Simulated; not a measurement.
**One shape, several levels: NaSH (SMILES [Na][SH])**

Aim: a comparison of 6 runs (UHF/STO-3G, PBE0/STO-3G, UPBE/STO-3G, UPBE0/STO-3G, wB97M-V/STO-3G, UMP2/STO-3G) of NaSH. 

Program for the calculation: unnamed code.

42 further runs of the same task are left out: 2 that didn't finish, 40 set aside as unsound or not needed.

### 1 The structure to begin with

NaSH: 3 atoms, total charge 0, spin state singlet. As SMILES, `[Na][SH]`. The H3–S2 distance was set to 1.681 Å, away from the relaxed value.

Bond lengths: Na1–S2 2.475 Å. A long bond or contact: S2–H3 1.681 Å.

### 2 The energy at UHF/STO-3G (run 1)

Contents of input.yaml:

```yaml
crystal:
  periodic: [false, false, false]
  atoms:
    - {symbol: Na, position_ang: [1.632195, 0.097462, 0.894971]}
    - {symbol: S, position_ang: [-0.438705, 0.983462, -0.131129]}
    - {symbol: H, position_ang: [-0.985700, -0.537400, -0.592500]}
basis:
  gaussian: {orbitals: STO-3G}
magnetization: {spin_polarized: true, initial_magnetization: 0}
hamiltonian: {xc: hf}
accuracy: high
```

The run is started by

```bash
dft run input.yaml --threads 1 --pin off --max-ram 2610MiB --events-out events.jsonl --progress --plain --runs-dir runs
```

What it wrote:

```text
Warning: RAYON_NUM_THREADS=1 ignored (pool sized by the plan → 1); use --threads N
Functional definition: HF
  name "HF"
  exchange = exact_x
  correlation = 0
315 factors; integrals over basis functions are off by at most 6.4e-8 eV
mean field evaluation 1: about -15060.4294 eV, gradient 1.4e1 eV
mean field evaluation 2: about -15060.4326 eV, gradient 1.4e1 eV
mean field evaluation 4: about -15062.3223 eV, gradient 3.4e-1 eV
mean field evaluation 8: about -15062.3213 eV, gradient 3.5e-4 eV
mean field evaluation 16: about -15062.0234 eV, gradient 2.0e0 eV
mean field evaluation 32: about -15062.3035 eV, gradient 9.3e-2 eV
mean field -15062.32134809 eV, -553.5300999342 hartree, gradient 3.0e-8 eV, S^2 0.000000; 0 other end points of the search recorded, 0 dependent functions left out
reference -15062.32134809 eV, -553.5300999342 hartree; 14, 14 occupied and 5, 5 virtual orbitals, 315 factors
Total energy: -15062.32134809 eV, -553.5300999342 hartree
```

Wall time 0.1 s (1 thread of Arm Neoverse V2, shared host).

### 3 A single-point energy at PBE0/STO-3G (run 2)

Contents of job.yaml:

```yaml
crystal:
  periodic: [false, false, false]
  atoms:
    - {symbol: Na, position_ang: [1.632195, 0.097462, 0.894971]}
    - {symbol: S, position_ang: [-0.438705, 0.983462, -0.131129]}
    - {symbol: H, position_ang: [-0.985700, -0.537400, -0.592500]}
basis:
  gaussian: {orbitals: STO-3G}
hamiltonian: {xc: {name: PBE0}}
accuracy: high
```

The run is started by

```bash
dft run job.yaml --threads 1 --pin off --max-ram 2610MiB --events-out events.jsonl --progress --plain --runs-dir runs
```

What it wrote:

```text
Warning: RAYON_NUM_THREADS=1 ignored (pool sized by the plan → 1); use --threads N
Functional definition: PBE0
  name "PBE0"
  parameter a = 0.25
  parameter kappa = 0.804
  parameter beta = 0.06672455060314922
  exchange = (1 - a)*pbe_x(kappa = kappa, mu = beta*pi^2/3) + a*exact_x
  correlation = pbe_c(beta = beta)
315 factors; integrals over basis functions are off by at most 6.4e-8 eV
mean field evaluation 1: about -15082.7431 eV, gradient 2.0e1 eV
mean field evaluation 2: about -15081.9949 eV, gradient 2.4e1 eV
mean field evaluation 4: about -15084.3818 eV, gradient 4.9e-1 eV
mean field evaluation 8: about -15084.3632 eV, gradient 1.4e-3 eV
mean field evaluation 16: about -15084.3632 eV, gradient 5.5e-8 eV
mean field -15084.36321266 eV, -554.3401235167 hartree, gradient 5.5e-8 eV, S^2 0.000000; 0 other end points of the search recorded, 0 dependent functions left out
reference -15084.36321392 eV, -554.3401235628 hartree; 14, 14 occupied and 5, 5 virtual orbitals, 315 factors
Total energy: -15084.36321392 eV, -554.3401235628 hartree
```

Wall time 0.76 s (1 thread of Arm Neoverse V2, shared host); peak memory 0.097 GiB.

Run 3 isn't shown in full; the table further down has it.

### 4 A single-point energy at UPBE0/STO-3G (run 4)

Contents of run.yaml:

```yaml
crystal:
  periodic: [false, false, false]
  atoms:
    - {symbol: Na, position_ang: [1.632195, 0.097462, 0.894971]}
    - {symbol: S, position_ang: [-0.438705, 0.983462, -0.131129]}
    - {symbol: H, position_ang: [-0.985700, -0.537400, -0.592500]}
basis:
  gaussian:
    orbitals: STO-3G
magnetization:
  spin_polarized: true
  initial_magnetization: 0
hamiltonian:
  xc: {name: PBE0}
accuracy: high
```

The run is started by

```bash
dft run run.yaml --threads 1 --pin off --max-ram 2610MiB --events-out events.jsonl --progress --plain --runs-dir runs
```

What it wrote:

```text
Warning: RAYON_NUM_THREADS=1 ignored (pool sized by the plan → 1); use --threads N
[... 7 set-up lines as earlier in the session ...]
315 factors; integrals over basis functions are off by at most 6.4e-8 eV
mean field evaluation 1: about -15082.7209 eV, gradient 1.4e1 eV
mean field evaluation 2: about -15081.9602 eV, gradient 1.7e1 eV
mean field evaluation 4: about -15084.3590 eV, gradient 3.5e-1 eV
mean field evaluation 8: about -15084.3632 eV, gradient 6.9e-3 eV
mean field -15084.36321266 eV, -554.3401235167 hartree, gradient 3.8e-8 eV, S^2 0.000000; 0 other end points of the search recorded, 0 dependent functions left out
reference -15084.36321392 eV, -554.3401235628 hartree; 14, 14 occupied and 5, 5 virtual orbitals, 315 factors
Total energy: -15084.36321392 eV, -554.3401235628 hartree
```

Wall time 1.4 s (1 thread of Arm Neoverse V2, shared host); peak memory 0.14 GiB.

Run 5 isn't shown in full; the table further down has it.

### 5 A single-point energy at UMP2/STO-3G (run 6)

Contents of in.yaml:

```yaml
crystal:
  periodic: [false, false, false]
  atoms:
    - {symbol: Na, position_ang: [1.632195, 0.097462, 0.894971]}
    - {symbol: S, position_ang: [-0.438705, 0.983462, -0.131129]}
    - {symbol: H, position_ang: [-0.985700, -0.537400, -0.592500]}
basis:
  gaussian:
    orbitals: STO-3G
magnetization:
  spin_polarized: true
accuracy: high
correlation:
  method: mp2
  frozen_orbitals: {H: 0, Na: 1, S: 5}
```

The run is started by

```bash
dft run in.yaml --threads 1 --pin off --max-ram 2610MiB --events-out events.jsonl --progress --plain --runs-dir runs
```

What it wrote:

```text
Warning: RAYON_NUM_THREADS=1 ignored (pool sized by the plan → 1); use --threads N
[... 4 set-up lines as earlier in the session ...]
315 factors; integrals over basis functions are off by at most 6.4e-8 eV
mean field evaluation 1: about -15060.4294 eV, gradient 1.4e1 eV
mean field evaluation 2: about -15060.4326 eV, gradient 1.4e1 eV
mean field evaluation 4: about -15062.3223 eV, gradient 3.4e-1 eV
mean field evaluation 8: about -15062.3213 eV, gradient 3.5e-4 eV
mean field evaluation 16: about -15062.3111 eV, gradient 2.5e-1 eV
mean field -15062.32134809 eV, -553.5300999342 hartree, gradient 3.0e-8 eV, S^2 0.000000; 2 other end points of the search recorded, 0 dependent functions left out
6 core orbitals not correlated: weight in the atoms' cores, before any rotation towards them, 1.000 or more for the frozen orbitals, at most 0.000 for the correlated occupied ones
reference -15062.32134809 eV, -553.5300999342 hartree; 8, 8 occupied and 5, 5 virtual orbitals, 315 factors
second order -1.89479658 eV of doubles, -0.00000000 eV of singles
Total energy: -15064.21614466 eV, -553.5997324240 hartree
```

It took 0.1 s on 1 thread of Arm Neoverse V2, shared host.

### 6 The series

| run | level | frozen core orbitals | energy (Eh) | wall time |
| --- | --- | --- | --- | --- |
| 1 | UHF/STO-3G | – | -553.530100 | 0.1 s |
| 2 | PBE0/STO-3G | – | -554.340124 | 0.76 s |
| 3 | UPBE/STO-3G | – | -554.258193 | 1.4 s |
| 4 | UPBE0/STO-3G | – | -554.340124 | 1.4 s |
| 5 | wB97M-V/STO-3G | – | -554.617245 | 13 s |
| 6 | UMP2/STO-3G | 6 | -553.599732 | 0.1 s |

### 7 Outcome

| quantity | value |
| --- | --- |
| run 6: total energy | -553.59973 Eh |
| run 6: correlation energy (6 core orbitals frozen) | -69.6 mEh |

**Reading.** Totals of different functionals can't be ranked against each other. In runs 1, 2, 3, 4, 5, 6 the basis is minimal, so the values are rough. All runs together took 17 s, the longest 13 s.
